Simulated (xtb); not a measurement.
CH$_{2}$Cl$_{2}$, triplet, at the geometry of the source list (a higher spin typed on purpose: for a closed-shell molecule this is an excited state); GFN2-xTB (xtb).

The xtb input:
```
$ xtb mol.xyz --gfn 2 --uhf 2 --json

# file mol.xyz
5

Cl    -1.44920000     0.86250000    -0.04120000
C     -0.00220000    -0.15550000     0.00900000
Cl     1.47330000     0.81980000    -0.05570000
H     -0.00570000    -0.71150000     0.94580000
H     -0.01620000    -0.81530000    -0.85780000
```

The log (banner, timings and long lists left out):

```
   ID    Z sym.   atoms
    1   17 Cl     1, 3
    2    6 C      2
    3    1 H      4, 5

           -------------------------------------------------
          |                Calculation Setup                |
           -------------------------------------------------

           -------------------------------------------------
          |                 G F N 2 - x T B                 |
           -------------------------------------------------

          ...................................................
          :                      SETUP                      :
          :.................................................:
          :  # basis functions                  26          :
          :  # atomic orbitals                  24          :
          :  # shells                           10          :
          :  # electrons                        20          :
          :  max. iterations                   250          :
          :  Hamiltonian                  GFN2-xTB          :
          :  restarted?                      false          :
          :  GBSA solvation                  false          :
          :  PC potential                    false          :
          :  electronic temp.          300.0000000     K    :
          :  accuracy                    1.0000000          :
          :  -> integral cutoff          0.2500000E+02      :
          :  -> integral neglect         0.1000000E-07      :
          :  -> SCF convergence          0.1000000E-05 Eh   :
          :  -> wf. convergence          0.1000000E-03 e    :
          :  Broyden damping             0.4000000          :
          :  net charge                          0          :
          :  unpaired electrons                  2          :
          ...................................................

 iter      E             dE          RMSdq      gap      omega  full diag
   1    -12.0463994 -0.120464E+02  0.499E+00    1.20       0.0  T
   2    -12.0573604 -0.109610E-01  0.314E+00    1.18       1.0  T
   3    -12.0579532 -0.592777E-03  0.145E+00    1.25       1.0  T
   4    -12.0606962 -0.274303E-02  0.641E-01    1.26       1.0  T
   5    -12.0561631  0.453315E-02  0.145E+00    1.29       1.0  T
   6    -12.0611369 -0.497381E-02  0.209E-01    1.30       1.0  T
   7    -12.0612721 -0.135213E-03  0.876E-02    1.30       1.0  T
   8    -12.0612790 -0.687507E-05  0.273E-02    1.30       1.6  T
   9    -12.0612799 -0.959914E-06  0.169E-02    1.30       2.6  T
  10    -12.0612802 -0.238083E-06  0.723E-03    1.30       6.2  T
  11    -12.0612803 -0.110117E-06  0.169E-03    1.30      26.4  T
  12    -12.0612803 -0.255244E-08  0.867E-04    1.30      51.6  T
  13    -12.0612803 -0.167513E-08  0.118E-04    1.30     379.1  T

   *** convergence criteria satisfied after 13 iterations ***

 transition dipole moment (au) for excitation:          10          11
     X       Y       Z
  -0.0009  -0.0093  -0.1624  total (au/Debye):    0.163   0.414
 dE (eV)             :    6.192
 oscillator strength :  0.56809E-02

         :::::::::::::::::::::::::::::::::::::::::::::::::::::
         ::                     SUMMARY                     ::
         :::::::::::::::::::::::::::::::::::::::::::::::::::::
         :: total energy             -12.019317649970 Eh    ::
         :: gradient norm              0.129149880525 Eh/a0 ::
         :: HOMO-LUMO gap              1.298035203711 eV    ::
         ::.................................................::
         :: SCC energy               -12.061280138789 Eh    ::
         :: -> isotropic ES            0.002594256957 Eh    ::
         :: -> anisotropic ES          0.000902134605 Eh    ::
         :: -> anisotropic XC         -0.007491418776 Eh    ::
         :: -> dispersion             -0.002414981883 Eh    ::
         :: repulsion energy           0.041962488819 Eh    ::
         :: add. restraining           0.000000000000 Eh    ::
         :: total charge               0.000000000131 e     ::
         :::::::::::::::::::::::::::::::::::::::::::::::::::::

           -------------------------------------------------
          |                Property Printout                |
           -------------------------------------------------

    * Orbital Energies and Occupations

         #    Occupation            Energy/Eh            Energy/eV
      -------------------------------------------------------------
         1        2.0000           -1.0789063             -29.3585
         2        2.0000           -1.0769899             -29.3064
         3        2.0000           -0.6395765             -17.4038
         4        2.0000           -0.5517099             -15.0128
         5        2.0000           -0.5370461             -14.6138
         6        2.0000           -0.5320494             -14.4778
         7        2.0000           -0.4550488             -12.3825
         8        1.9999           -0.4492440             -12.2246
         9        1.9735           -0.4439058             -12.0793
        10        1.0266           -0.4370648             -11.8931
        11        1.0000           -0.2094989              -5.7008 (HOMO)
        12                         -0.1617970              -4.4027 (LUMO)
        13                         -0.0144492              -0.3932
        14                         -0.0141121              -0.3840
        15                         -0.0100389              -0.2732
        16                         -0.0081694              -0.2223
        17                         -0.0079120              -0.2153
        18                         -0.0074476              -0.2027
        19                         -0.0073853              -0.2010
        20                         -0.0062040              -0.1688
        21                          0.1214835               3.3057
        22                          0.1259594               3.4275
       ...                                ...                  ...
        24                          0.1981201               5.3911
      -------------------------------------------------------------
                  HL-Gap            0.0477019 Eh            1.2980 eV
             Fermi-level           -0.3130657 Eh           -8.5190 eV

     #   Z          covCN         q      C6AA      α(0)
     1  17 Cl       1.014    -0.079   101.620    15.422
     2   6 C        3.626    -0.019    21.353     6.657
     3  17 Cl       1.014    -0.079   101.620    15.422
     4   1 H        0.925     0.088     1.896     2.153
     5   1 H        0.925     0.088     1.896     2.153

 Mol. C6AA /au·bohr⁶  :        757.568417
 Mol. C8AA /au·bohr⁸  :      27091.313235
 Mol. α(0) /au        :         41.808638

Wiberg/Mayer (AO) data.
largest (>0.10) Wiberg bond orders for each atom

 ---------------------------------------------------------------------------
     #   Z sym  total        # sym  WBO       # sym  WBO       # sym  WBO
 ---------------------------------------------------------------------------
     1  17 Cl   1.489 --     2 C    0.925     3 Cl   0.497
     2   6 C    3.676 --     3 Cl   0.925     1 Cl   0.925     4 H    0.913
                             5 H    0.913
     3  17 Cl   1.489 --     2 C    0.925     1 Cl   0.497
     4   1 H    0.986 --     2 C    0.913
     5   1 H    0.986 --     2 C    0.913
 ---------------------------------------------------------------------------

Topologies differ in total number of bonds
Writing topology from bond orders to xtbtopo.mol

molecular dipole:
                 x           y           z       tot (Debye)
 q only:       -0.007      -0.499       0.029
   full:       -0.015      -1.070       0.062       2.724
molecular quadrupole (traceless):
                xx          xy          yy          xz          yz          zz
 q only:       -1.442       0.026       0.313       0.013       0.047       1.128
  q+dip:       -6.261       0.116       1.486       0.057       0.189       4.775
   full:       -5.673       0.099       0.857       0.055       0.228       4.816

           -------------------------------------------------
          | TOTAL ENERGY              -12.019317649970 Eh   |
          | GRADIENT NORM               0.129149880525 Eh/α |
          | HOMO-LUMO GAP               1.298035203711 eV   |
           -------------------------------------------------

normal termination of xtb
```
